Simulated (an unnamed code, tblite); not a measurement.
Elastic constant C12 (GPa) of solids drawn from the class of tetrahedrally bonded semiconductors and semimetals, at two levels: GFN2-xTB tight binding with its D4 term, in tblite, supercell at the zone centre, Fermi filling at 1000 K (free energies), no spin polarisation (tblite), and r²SCAN (PAW; the unnamed code).

| solid | GFN2-xTB | r²SCAN | shift (%) |
|---|---|---|---|
| zinc-blende BP | 93.1 | 73.4 | -21 |
| zinc-blende ZnSe | 24.2 | 52.9 | +119 |
| cubic BN | 178 | 176 | -1.1 |
| zinc-blende CdSe | 18.2 | 45.9 | +152 |
| 2H-SiC | 184 | 107 | -42 |
| zinc-blende GaP | 41.4 | 60.5 | +46 |
| zinc-blende CuI | 39.3 | 37.7 | -4.1 |
| zinc-blende BAs | 55.2 | 66.6 | +21 |
| zinc-blende GaAs | 32.2 | 49.9 | +55 |
| wurtzite BN (high-pressure phase) | 145 | 135 | -6.9 |

The shifts run from -42 % to +152 %, with a median of +9.8 %.

Over all 10 rows r²SCAN is the larger in 5.

The unnamed code's runs of these crystals have no spin polarisation.

Spin–orbit coupling is left out, also for the solids with elements from indium on (zinc-blende CuI); its size isn't shown.

Each level is taken at its own relaxed cell, except GFN2-xTB for zinc-blende CuI, which is taken at the unrelaxed starting cell. Caveats: the method was fitted mainly to molecules (GFN2-xTB: zinc-blende BP, zinc-blende ZnSe, cubic BN, zinc-blende CdSe, 2H-SiC, zinc-blende GaP and 4 more); the run uses a supercell at the zone centre in place of a k mesh (GFN2-xTB: zinc-blende BP, zinc-blende ZnSe, cubic BN, zinc-blende CdSe, 2H-SiC, zinc-blende GaP and 4 more). The unnamed code's density-functional and Hartree–Fock values are scalar-relativistic unless marked +SOC, with PAW data made under PBE.
